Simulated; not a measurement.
Input (B3LYP-D3(BJ)/def2-TZVP):

Input:
```yaml
crystal:
  periodic: [false, false, false]
  atoms:
    - {symbol: N, position_ang: [0.00000000, 0.00000000, -0.00000000]}
    - {symbol: H, position_ang: [-0.66921757, -0.87421575, 0.00485129]}
    - {symbol: H, position_ang: [-0.42113606, 1.01593440, 0.05148382]}
    - {symbol: H, position_ang: [1.09035363, -0.14171865, -0.05633511]}
basis:
  gaussian:
    orbitals: def2-TZVP
hamiltonian:
  xc: b3lyp
  dispersion: d3bj
magnetization: {spin_polarized: true, initial_magnetization: 2}
phonons: {temperatures: {t_min: 298.15, t_max: 298.15, t_step: 100}}
```

Output:

```
WARN dft: RAYON_NUM_THREADS=1 ignored (pool sized by the plan → 1); use --threads N
Functional definition: B3LYP
integrals: 0.00 GiB planned
287 factors; their error is unknown
mean field: 0.10 GiB planned
mean field evaluation 1: about -1532.6328 eV, gradient 2.1e1 eV
mean field evaluation 2: about -1531.6952 eV, gradient 2.5e1 eV
mean field evaluation 4: about -1534.3255 eV, gradient 5.5e-2 eV
mean field evaluation 8: about -1534.3188 eV, gradient 1.8e-3 eV
mean field -1534.31878690 eV, -56.3851754198 hartree, gradient 8.8e-6 eV, S^2 2.001941; 0 other end points of the search recorded, 0 dependent functions left out
the calculation of the forces begins
reference -1534.31901499 eV, -56.3851838021 hartree; 6, 4 occupied and 43, 45 virtual orbitals, 287 factors
these checks for a lower state are left out or cut short: stability, starts, cluster_reference, orbital_swaps, neighbouring_geometries, increment
integrals: 0.00 GiB planned
287 factors; their error is unknown
mean field: 0.10 GiB planned
mean field evaluation 16: about -1534.3254 eV, gradient 1.9e-4 eV
mean field -1534.31870981 eV, -56.3851725868 hartree, gradient 1.1e-6 eV, S^2 2.001941; 0 other end points of the search recorded, 0 dependent functions left out
the calculation of the forces begins
reference -1534.31893790 eV, -56.3851809690 hartree; 6, 4 occupied and 43, 45 virtual orbitals, 287 factors
these checks for a lower state are left out or cut short: stability, starts, cluster_reference, orbital_swaps, neighbouring_geometries, increment
integrals: 0.00 GiB planned
287 factors; their error is unknown
mean field: 0.10 GiB planned
mean field -1534.31871117 eV, -56.3851726369 hartree, gradient 1.1e-6 eV, S^2 2.001941; 0 other end points of the search recorded, 0 dependent functions left out
the calculation of the forces begins
reference -1534.31893926 eV, -56.3851810192 hartree; 6, 4 occupied and 43, 45 virtual orbitals, 287 factors
these checks for a lower state are left out or cut short: stability, starts, cluster_reference, orbital_swaps, neighbouring_geometries, increment
integrals: 0.00 GiB planned
287 factors; their error is unknown
mean field: 0.10 GiB planned
mean field evaluation 32: about -1534.3188 eV, gradient 9.2e-5 eV
mean field -1534.31877047 eV, -56.3851748161 hartree, gradient 1.1e-6 eV, S^2 2.001942; 0 other end points of the search recorded, 0 dependent functions left out
the calculation of the forces begins
reference -1534.31899848 eV, -56.3851831953 hartree; 6, 4 occupied and 43, 45 virtual orbitals, 287 factors
these checks for a lower state are left out or cut short: stability, starts, cluster_reference, orbital_swaps, neighbouring_geometries, increment
integrals: 0.00 GiB planned
287 factors; their error is unknown
mean field: 0.10 GiB planned
mean field -1534.31876939 eV, -56.3851747766 hartree, gradient 1.1e-6 eV, S^2 2.001941; 0 other end points of the search recorded, 0 dependent functions left out
the calculation of the forces begins
reference -1534.31899757 eV, -56.3851831619 hartree; 6, 4 occupied and 43, 45 virtual orbitals, 287 factors
these checks for a lower state are left out or cut short: stability, starts, cluster_reference, orbital_swaps, neighbouring_geometries, increment
integrals: 0.00 GiB planned
287 factors; their error is unknown
mean field: 0.10 GiB planned
mean field -1534.31877579 eV, -56.3851750117 hartree, gradient 1.1e-6 eV, S^2 2.001942; 0 other end points of the search recorded, 0 dependent functions left out
the calculation of the forces begins
reference -1534.31900383 eV, -56.3851833920 hartree; 6, 4 occupied and 43, 45 virtual orbitals, 287 factors
these checks for a lower state are left out or cut short: stability, starts, cluster_reference, orbital_swaps, neighbouring_geometries, increment
integrals: 0.00 GiB planned
287 factors; their error is unknown
mean field: 0.10 GiB planned
mean field -1534.31877458 eV, -56.3851749672 hartree, gradient 1.4e-6 eV, S^2 2.001941; 0 other end points of the search recorded, 0 dependent functions left out
the calculation of the forces begins
reference -1534.31900273 eV, -56.3851833515 hartree; 6, 4 occupied and 43, 45 virtual orbitals, 287 factors
these checks for a lower state are left out or cut short: stability, starts, cluster_reference, orbital_swaps, neighbouring_geometries, increment
integrals: 0.00 GiB planned
287 factors; their error is unknown
mean field: 0.10 GiB planned
mean field evaluation 64: about -1534.3188 eV, gradient 1.1e-6 eV
mean field -1534.31876698 eV, -56.3851746879 hartree, gradient 1.1e-6 eV, S^2 2.001941; 0 other end points of the search recorded, 0 dependent functions left out
the calculation of the forces begins
reference -1534.31899516 eV, -56.3851830735 hartree; 6, 4 occupied and 43, 45 virtual orbitals, 287 factors
these checks for a lower state are left out or cut short: stability, starts, cluster_reference, orbital_swaps, neighbouring_geometries, increment
integrals: 0.00 GiB planned
287 factors; their error is unknown
mean field: 0.10 GiB planned
mean field -1534.31876763 eV, -56.3851747117 hartree, gradient 1.1e-6 eV, S^2 2.001942; 0 other end points of the search recorded, 0 dependent functions left out
the calculation of the forces begins
reference -1534.31899563 eV, -56.3851830906 hartree; 6, 4 occupied and 43, 45 virtual orbitals, 287 factors
Total energy: -1534.35198050 eV, -56.3863952623 hartree
Atom 0 at     0.000000     0.000000     0.000000 Å, force    -0.000208    -0.000272     0.000002 eV/Å
Atom 1 at    -0.669218    -0.874216     0.004851 Å, force     0.000426     0.000556    -0.000003 eV/Å
Atom 2 at    -0.421136     1.015934     0.051484 Å, force     0.000357    -0.000499    -0.000032 eV/Å
Atom 3 at     1.090354    -0.141719    -0.056335 Å, force    -0.000575     0.000215     0.000034 eV/Å
Dipole moment:    -0.000031    -0.000040     0.000000 e Å
Vibrations: 514.80 514.93 1049.40 1926.79 1926.86 2355.95 cm⁻¹, zero-point energy 0.513836 eV
```
